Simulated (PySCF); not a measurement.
Work out the structure from these simulated measurements.

Formula: C2HClN2S.

- UV, first state: lowest singlet excitation: 4.06 eV (305 nm, f = 0.001) [TDDFT B3LYP/def2-SVPD]
- 1H NMR: chemical shifts (computed TMS as zero) by class: 8.08 (1 H) ppm [GIAO PBE0/pcSseg-1]
- Rotational structure: rotational constants A, B, C: 8.154, 1.572, 1.318 GHz [GFN2-xTB]
- NMR, other nuclei: isotropic shieldings of nuclei other than C and H, by class: -201 (1 N), -189 (1 N), -41 (1 S), 762 (1 Cl) ppm [GIAO PBE0/pcSseg-1]
- UV, strongest line: among the 8 lowest singlet transitions: S3 at 5.66 eV (219 nm, f = 0.046) [TDDFT B3LYP/def2-SVPD]
- Triplet: lowest triplet excitation (Tamm–Dancoff): 3.36 eV [TDA B3LYP/def2-SVPD]
- Polarisability: 67.3 au [B3LYP/def2-SVPD]
- 13C NMR: chemical shifts (computed TMS as zero) by class: 154.2 (1 C), 142.9 (1 C) ppm [GIAO PBE0/pcSseg-1]
- Dipole: 3.37 D [B3LYP/def2-SVPD]

Gas-phase values; electronic properties from PySCF, density fitting. Levels stand in brackets. Geometry: GFN2-xTB; no solvent, vibrations or thermal averaging. Each NMR value is the plain mean over a class of atoms that symmetry, rotation or inversion makes alike.

Task: Propose a structure and show how it fits.

Result: Numbering: `[Cl:1][c:2]1[cH:3][s:4][n:5][n:6]1`. Its formula, C2HClN2S, gives 3 degrees of unsaturation: 1 ring and 2 π bonds in the structure found (Kekulé form). 2 carbons fall into 2 classes; from least to most shielded: aromatic C–Cl carbon [C2] (154.2 ppm), aromatic CH next to a ring sulfur [C3] (142.9 ppm). The one hydrogen (8.08 ppm): aromatic hydrogen. The other shieldings belong to: -201 ppm, pyridine-type nitrogen [N6]; -189 ppm, pyridine-type nitrogen [N5]; -41 ppm, ring sulfur [S4]; 762 ppm, aryl chlorine [Cl1]. S1 is mainly HOMO→LUMO (weight 1.00); the largest Löwdin shares of the orbital it empties are 0.39 on a pyridine-type nitrogen, 0.35 on a pyridine-type nitrogen, 0.14 on the ring sulfur and 0.08 on the aromatic C–Cl carbon, of the orbital it fills 0.26 on the ring sulfur, 0.25 on a pyridine-type nitrogen, 0.22 on the aromatic CH next to a ring sulfur and 0.16 on a pyridine-type nitrogen. The optimised geometry has point group Cs and is an asymmetric top. Structure: `ClC1=CSN=N1`. Computed isomers that give other values at the same levels: `Clc1ncns1` (rotational constant A: 5.837 GHz; this holds for the one conformer computed); `Clc1cnsn1` (13C chemical shifts (computed TMS as zero) by class: 155.8 (1 C), 151.9 (1 C) ppm). The assignments are read from this structure; whether some other isomer fits the data as well wasn't checked.

Run times: 4 timed runs behind this (inputs of 7 atoms) needed 9 to 25 s of wall time each, on one thread of various AMD EPYC and Arm Neoverse processors (where recorded). For example: PBE0/pcSseg-1 NMR shielding (2 runs), 9 to 17 s each; TDDFT B3LYP/def2-SVPD, 15 s. The times give a sense of scale, and aren't a controlled comparison. Some hosts were shared, so the times are rough.
